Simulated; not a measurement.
# C2H5N: relaxing the atoms, batch in weak fields and harmonic vibrations, part 2 of 2

Aim: for C2H5N, 6 runs in a chain (relaxing the atoms, batch in weak fields and harmonic vibrations).

DFT B3LYP, Gaussian basis def2-svp, and further levels as typed in the inputs. The steps go on from the part before.

**7. Batch in weak fields**

It takes final geometries of earlier steps.

input.yaml

```yaml
hamiltonian:
  xc: { name: B3LYP }
batch:
  members: [f0p.yaml, f0m.yaml, f1p.yaml, f1m.yaml, f2p.yaml, f2m.yaml]
output:
  forces: true
scf:
  lower_state_search: "off"
# f0m.yaml, one of 6 members:
crystal:
  periodic: [false, false, false]
  atoms:
    - { symbol: C, position_ang: [1.24439652, -0.18686192, 0.37035775] }
    - { symbol: "N", position_ang: [0.13332066, -0.74948727, 0.18456468] }
    - { symbol: C, position_ang: [-0.98652469, 0.06282002, -0.2438457] }
    - { symbol: H, position_ang: [2.09789878, -0.78058366, 0.69254827] }
    - { symbol: H, position_ang: [1.40944695, 0.88958865, 0.22422581] }
    - { symbol: H, position_ang: [-0.73851329, 1.12643168, -0.36645132] }
    - { symbol: H, position_ang: [-1.36577137, -0.32751044, -1.19089747] }
    - { symbol: H, position_ang: [-1.79426356, -0.03440707, 0.48497799] }
basis:
  gaussian:
    orbitals: def2-tzvp
    point_charges:
      - { charge: 2.500062, position_ang: [59.999999, -1.0e-06, 0.019435] }
      - { charge: -2.500062, position_ang: [-60.000001, -1.0e-06, 0.019435] }
```

The program printed, shortened:

```text
Warning: RAYON_NUM_THREADS=4 ignored (pool sized by the plan → 4); use --threads N
[...]
Functional definition: B3LYP
[...]
Member 3: Total energy: -3646.25659630 eV, -133.9974583925 hartree
Member 3: Atom 0 at     1.244397    -0.186862     0.370358 Å, force    -0.001453    -0.011401     0.001583 eV/Å
Member 3: Atom 1 at     0.133321    -0.749487     0.184565 Å, force     0.000364     0.012248    -0.000286 eV/Å
Member 3: Atom 2 at    -0.986525     0.062820    -0.243846 Å, force     0.000191    -0.007642     0.000150 eV/Å
Member 3: Atom 3 at     2.097899    -0.780584     0.692548 Å, force    -0.000583     0.000272    -0.000738 eV/Å
Member 3: Atom 4 at     1.409447     0.889589     0.224226 Å, force    -0.000753     0.004198    -0.001131 eV/Å
Member 3: Atom 5 at    -0.738513     1.126432    -0.366451 Å, force     0.002234     0.004086    -0.000341 eV/Å
[...]
Member 5: Atom 0 at     1.244397    -0.186862     0.370358 Å, force    -0.002133     0.000905     0.000462 eV/Å
Member 5: Atom 1 at     0.133321    -0.749487     0.184565 Å, force     0.000361     0.000601     0.007676 eV/Å
Member 5: Atom 2 at    -0.986525     0.062820    -0.243846 Å, force    -0.000130     0.000845    -0.005053 eV/Å
Member 5: Atom 3 at     2.097899    -0.780584     0.692548 Å, force     0.001512    -0.000669    -0.001851 eV/Å
Member 5: Atom 4 at     1.409447     0.889589     0.224226 Å, force     0.000487    -0.000616    -0.002097 eV/Å
Member 5: Atom 5 at    -0.738513     1.126432    -0.366451 Å, force     0.000074    -0.001315    -0.000858 eV/Å
Member 5: Atom 6 at    -1.365771    -0.327510    -1.190897 Å, force     0.000939     0.001318     0.001379 eV/Å
Member 5: Atom 7 at    -1.794264    -0.034407     0.484978 Å, force    -0.001107    -0.001067     0.000343 eV/Å
Member 5: Dipole moment:     0.045757     0.302343    -0.046181 e Å
Member 5: Checks for a lower state left out: stability, starts, cluster_reference, orbital_swaps, neighbouring_geometries, increment
```

Run time: 7.1 s. Hardware: 4 threads of Arm Neoverse N1, shared host; peak memory 0.51 GiB.

**8. Harmonic vibrations**

It takes the final geometry of step 7.

Edit input.yaml of step 7 so:

```diff
@@ -1,10 +1 @@
-hamiltonian:
-  xc: { name: B3LYP }
-batch:
-  members: [f0p.yaml, f0m.yaml, f1p.yaml, f1m.yaml, f2p.yaml, f2m.yaml]
-output:
-  forces: true
-scf:
-  lower_state_search: "off"
-# f0m.yaml, one of 6 members:
 crystal:
@@ -21,6 +12,5 @@
 basis:
-  gaussian:
-    orbitals: def2-tzvp
-    point_charges:
-      - { charge: 2.500062, position_ang: [59.999999, -1.0e-06, 0.019435] }
-      - { charge: -2.500062, position_ang: [-60.000001, -1.0e-06, 0.019435] }
+  gaussian: { orbitals: def2-tzvp }
+hamiltonian:
+  xc: { name: B3LYP }
+phonons: {}
```

Started as:

```
$ dft run input.yaml --threads 4 --pin off --max-ram 6144MiB --backend cpu --events-out ev --progress --plain --runs-dir out
```

The program printed, shortened:

```text
Warning: RAYON_NUM_THREADS=4 ignored (pool sized by the plan → 4); use --threads N
[...]
[... 1 set-up line as earlier in the session ...]
[...]
735 factors; their error is unknown
[...]
mean field -3646.26235202 eV, -133.9976699115 hartree, gradient 5.3e-5 eV, S^2 0.000000; 0 other end points of the search recorded, 0 dependent functions left out
[...]
reference -3646.26258188 eV, -133.9976783584 hartree; 12, 12 occupied and 111, 111 virtual orbitals, 735 factors
[...]
735 factors; their error is unknown
mean field -3646.26209579 eV, -133.9976604950 hartree, gradient 2.7e-6 eV, S^2 0.000000; 0 other end points of the search recorded, 0 dependent functions left out
[...]
reference -3646.26232551 eV, -133.9976689373 hartree; 12, 12 occupied and 111, 111 virtual orbitals, 735 factors
[...]
735 factors; their error is unknown
[...]
mean field -3646.26230842 eV, -133.9976683089 hartree, gradient 2.6e-6 eV, S^2 0.000000; 0 other end points of the search recorded, 0 dependent functions left out
[...]
reference -3646.26253821 eV, -133.9976767539 hartree; 12, 12 occupied and 111, 111 virtual orbitals, 735 factors
[...]
735 factors; their error is unknown
mean field -3646.26230763 eV, -133.9976682800 hartree, gradient 2.6e-6 eV, S^2 0.000000; 0 other end points of the search recorded, 0 dependent functions left out
[...]
reference -3646.26253753 eV, -133.9976767288 hartree; 12, 12 occupied and 111, 111 virtual orbitals, 735 factors
[...]
735 factors; their error is unknown
mean field -3646.26233549 eV, -133.9976693040 hartree, gradient 2.6e-6 eV, S^2 0.000000; 0 other end points of the search recorded, 0 dependent functions left out
[...]
reference -3646.26256537 eV, -133.9976777519 hartree; 12, 12 occupied and 111, 111 virtual orbitals, 735 factors
[...]
735 factors; their error is unknown
mean field -3646.26233605 eV, -133.9976693243 hartree, gradient 2.6e-6 eV, S^2 0.000000; 0 other end points of the search recorded, 0 dependent functions left out
[...]
```

**9. The log goes on: b3t-vib**

Output, continued, shortened:

```text
reference -3646.26256587 eV, -133.9976777701 hartree; 12, 12 occupied and 111, 111 virtual orbitals, 735 factors
[...]
735 factors; their error is unknown
mean field -3646.26233229 eV, -133.9976691864 hartree, gradient 2.6e-6 eV, S^2 0.000000; 0 other end points of the search recorded, 0 dependent functions left out
[...]
reference -3646.26256218 eV, -133.9976776346 hartree; 12, 12 occupied and 111, 111 virtual orbitals, 735 factors
[...]
735 factors; their error is unknown
[...]
mean field -3646.26233348 eV, -133.9976692300 hartree, gradient 2.6e-6 eV, S^2 0.000000; 0 other end points of the search recorded, 0 dependent functions left out
[...]
reference -3646.26256329 eV, -133.9976776755 hartree; 12, 12 occupied and 111, 111 virtual orbitals, 735 factors
[...]
735 factors; their error is unknown
[...]
Atom 0 at     1.244397    -0.186862     0.370358 Å, force    -0.000321    -0.000768    -0.000243 eV/Å
Atom 1 at     0.133321    -0.749487     0.184565 Å, force     0.000147     0.000398     0.000475 eV/Å
Atom 2 at    -0.986525     0.062820    -0.243846 Å, force     0.000005     0.000157    -0.000493 eV/Å
Atom 3 at     2.097899    -0.780584     0.692548 Å, force     0.000350     0.000168    -0.000095 eV/Å
Atom 4 at     1.409447     0.889589     0.224226 Å, force    -0.000233     0.000090     0.000171 eV/Å
Atom 5 at    -0.738513     1.126432    -0.366451 Å, force    -0.000002    -0.000073     0.000006 eV/Å
Atom 6 at    -1.365771    -0.327510    -1.190897 Å, force     0.000081     0.000036     0.000061 eV/Å
Atom 7 at    -1.794264    -0.034407     0.484978 Å, force    -0.000027    -0.000008     0.000118 eV/Å
Dipole moment:     0.046741     0.302147    -0.040872 e Å
Vibrations: 218.48 477.87 697.11 963.92 1065.60 1124.34 1143.72 1240.76 1435.20 1476.17 1478.98 1508.56 1739.73 2967.96 2979.71 3065.58 3083.30 3126.18 cm⁻¹, zero-point energy 1.846941 eV
```

It took 46 s on 4 threads of Arm Neoverse N1, shared host; peak memory 0.19 GiB.

Harmonic frequencies from the force constants, with rigid motions projected out (i: imaginary):

```tsv
mode	cm⁻¹	IR (km/mol)
1	219	8.2
2	478	6.5
3	697	1.2
4	964	14.2
5	1066	19.6
6	1125	0.2
7	1144	0.5
8	1241	18.1
9	1435	1.6
10	1476	5.3
11	1479	2.3
12	1509	22.2
13	1740	18.7
14	2968	42.3
15	2980	81.5
16	3066	24.6
17	3084	15.4
18	3127	29.4
```

**10. Results**

This closing draws on all 2 parts.

```
step                            level  energy above the lowest (eV)  charge  2S+1 typed  ⟨S²⟩  dipole (D)   time
   2   B3LYP, Gaussian basis def2-svp                         0.000       0           1  0.00        1.36  7.4 s
   4   B3LYP, Gaussian basis def2-svp                         0.000       0           1  0.00        1.36   28 s
   6  B3LYP, Gaussian basis def2-tzvp                         0.000       0           1  0.00        1.48  9.6 s
   8  B3LYP, Gaussian basis def2-tzvp                         0.000       0           1  0.00        1.48   46 s
```

Energies compare only among runs of one formula, size, charge, level and basis; each such set counts from its lowest member.

```
                     quantity             value
 mean polarisability (step 3)           4.44 Å³
harmonic frequencies (step 4)  224 to 3127 cm⁻¹
   zero-point energy (step 4)          1.842 eV
 mean polarisability (step 7)           5.03 Å³
harmonic frequencies (step 8)  219 to 3127 cm⁻¹
   zero-point energy (step 8)          1.847 eV
```

What this shows: In step 4 all modes are real: a minimum. In step 8 all modes are real: a minimum.
